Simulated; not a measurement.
Start from `CC(F)=C(F)F` and change one atom or group to get `C/C(F)=C\F`.

PBE0-D4/def2-TZVP geometries, multiplicity 1.

| property | `CC(F)=C(F)F` |
| --- | --- |
| HOMO energy (ωB97M-V/def2-TZVPP) / eV | -9.38 |
| HOMO energy (PBE0/def2-TZVPP) / eV | -7.12 |
| LUMO energy (B3LYP/def2-TZVPP) / eV | 0.57 |
| size of the dipole moment (PBE/def2-TZVPP) / D | 1.73 |
| HOMO energy (PBE/def2-TZVPP) / eV | -5.74 |
| size of the dipole moment (ωB97M-V/def2-TZVPP) / D | 1.87 |

Question: What does the change do to each property? (Best estimate.)

Answer: Computed: 
```csv
property,`C/C(F)=C\F`,shift
HOMO energy (ωB97M-V/def2-TZVPP) / eV,-9.40,-0.02
HOMO energy (PBE0/def2-TZVPP) / eV,-7.13,-0.01
LUMO energy (B3LYP/def2-TZVPP) / eV,0.27,-0.30
size of the dipole moment (PBE/def2-TZVPP) / D,0.69,-1.04
HOMO energy (PBE/def2-TZVPP) / eV,-5.81,-0.07
size of the dipole moment (ωB97M-V/def2-TZVPP) / D,0.70,-1.17
```

Dipoles are sizes alone; their direction can turn.

B3LYP here is the variant with VWN-RPA as its local correlation; programs differ in this.

Positive LUMOs are unbound, so they and the gaps depend on the basis.

Wall-clock times of runs on species here (9 atoms): PBE0-D4/def2-TZVPP single point (2 runs), 2.6 to 2.9 s each; PBE0-D4/def2-TZVP vibrational analysis (2 runs), 1.8 to 1.9 min each. They ran on 2 to 4 threads of Arm Neoverse V1 (where recorded). Some hosts were shared, so the times are rough. The program was a development build.
